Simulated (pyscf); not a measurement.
5 gas-phase steps of one net pattern: substitution at O on the doublet surface, H–O broken and O–Si/Ge/Sn formed. The saddles are of two kinds: in rows 1, 4 and 5 the H atom leaves straight from O, while in rows 2 and 3 it moves from O to Si and another H atom leaves Si. Single points on ωB97X-D3(BJ)/def2-SVP structures (PySCF, gas phase). MP2 and CC: frozen core, UHF for open shells. ΔMP2 is the change of the MP2 total energy from the triple- to the quadruple-zeta basis. Electronic energies in kJ/mol, from the separated reactants; ΔE‡ and ΔE at CCSD(T)/def2-TZVPP + ΔMP2(QZVPP). Rows were drawn at random from the steps of this pattern with a verified saddle, stable references and no exit in the data more than 5 kcal/mol lower.

```json
[
 {"row": "1", "step": "F–SiH₂• + H₂O → HO–SiH₂–F + H•", "ΔE": "-48.8", "ΔE‡": "89.7"},
 {"row": "2", "step": "HO–SiH₂• + H₂O -> HO–SiH₂–OH + H•", "ΔE": "-43.2", "ΔE‡": "?"},
 {"row": "3", "step": "SiH₃• + H₂O → HO–SiH₃ + H•", "ΔE": "-6.5", "ΔE‡": "117.2"},
 {"row": "4", "step": "GeH₃• + H₂O → HO–GeH₃ + H•", "ΔE": "+81.5", "ΔE‡": "146.9"},
 {"row": "5", "step": "SnH₃• + H₂O -> HO–SnH₃ + H•", "ΔE": "+125.5", "ΔE‡": "164.9"}
]
```

Question: Fit ΔE‡ = a + b·ΔE to the other rows and predict row 2.

Answer: Over the 4 complete rows the means are +37.9 (ΔE) and 129.7 (ΔE‡); least squares gives b = 0.41 and a = 114.1 kJ/mol, with residuals of 3.7 kJ/mol (root mean square; largest 5.8, row 3). For row 2: 114.1 + 0.41 × (-43.2) = 96.4 kJ/mol. The computed barrier is 93.4 kJ/mol, 3.0 under the line. The line follows these rows closely. As the rows mix two kinds of saddle, the slope doesn't tell how early or late a saddle lies. Each barrier is that of the saddle found. The CCSD(T) − MP2 part came from the unnamed code, without density fitting, on the same reference. The frozen core leaves the outer d or s,p core shells of the metals and heavy elements correlated in the MP2 and CC values, and def2-TZVPP describes them poorly, which can shift differences by a few kcal/mol. Elements up to Kr have no core potential and no relativistic terms here. Elements past Kr carry the def2 core potentials, without spin-orbit coupling.
